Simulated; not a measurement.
Results of r²SCAN+rVV10 (plane waves, PAW) for tetragonal perovskite KNbO3 (high-temperature phase).

Settings: plane-wave cutoff 560 eV, 8×8×8 k mesh, Fermi–Dirac smearing 0.01 eV, no spin polarisation, scalar-relativistic PAW data made under PBE.

Cell (relaxed at this level):

```xyz
5
Lattice="3.9702 0.0000 0.0000 0.0000 3.9702 0.0000 0.0000 0.0000 4.0725" Properties=species:S:1:pos:R:3 pbc="T T T"
K      1.9851     1.9851     2.0324
Nb     0.0000     0.0000     0.0634
O      1.9851     0.0000     3.9695
O      0.0000     1.9851     3.9695
O      0.0000     0.0000     1.9172
```

Problem. Predict the band gap and smallest direct gap on the k points sampled.

Solution. 
band gap: 2.00 eV
smallest direct gap on the k points sampled: 2.90 eV

Note: held by symmetry at 0 K, a high-temperature phase can be a saddle point.

Spin–orbit coupling is not included.

The computed numbers hold no vibrational or temperature effects.
